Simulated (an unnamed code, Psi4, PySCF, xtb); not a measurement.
Pair of molecules: H2O (SMILES O) (first 3 atoms) with CH4 (SMILES C); geometry from B3LYP-D3(BJ)/def2-TZVP, rigid monomers moved along the line of their centres of mass till H3···C4 is 3.16 Å.
(charge 0, multiplicity 1):
```xyz
8

O     -0.118     0.476    -0.550
H      0.712     0.025    -0.363
H     -0.444     0.759     0.311
C     -0.002    -0.183     3.298
H      1.006     0.131     3.029
H     -0.666     0.682     3.298
H     -0.363    -0.924     2.585
H      0.012    -0.619     4.295
```

Counterpoise-corrected where a basis set is named; no monomer relaxation. Rows marked so take none.

Cores are frozen in the correlated methods. Rows in 6-31G* carry no dispersion term and start afresh at each structure (6-31G* with six Cartesian d functions).

The values were computed with the unnamed code; Psi4 for SAPT; PySCF for 6-31G* rows; xtb for the GFN methods. Each number belongs to the level named beside it.

```csv
level,interaction energy (kcal/mol)
GFN2-xTB,-0.75
HF/6-31G*,-0.10
HF/6-31G* (no counterpoise),-0.35
HF/aug-cc-pVTZ,-0.08
PBE/def2-TZVPPD,-0.48
BP86/6-31G* (no counterpoise),?
B3LYP/6-31G*,?
CCSD/aug-cc-pVTZ,-0.52
SAPT0/jun-cc-pV(D+d)Z,-0.34
```

### Question
Some entries are withheld; supply them.

### Answer

- BP86/6-31G* (no counterpoise), interaction energy (kcal/mol): -0.29
- B3LYP/6-31G*, interaction energy (kcal/mol): -0.16
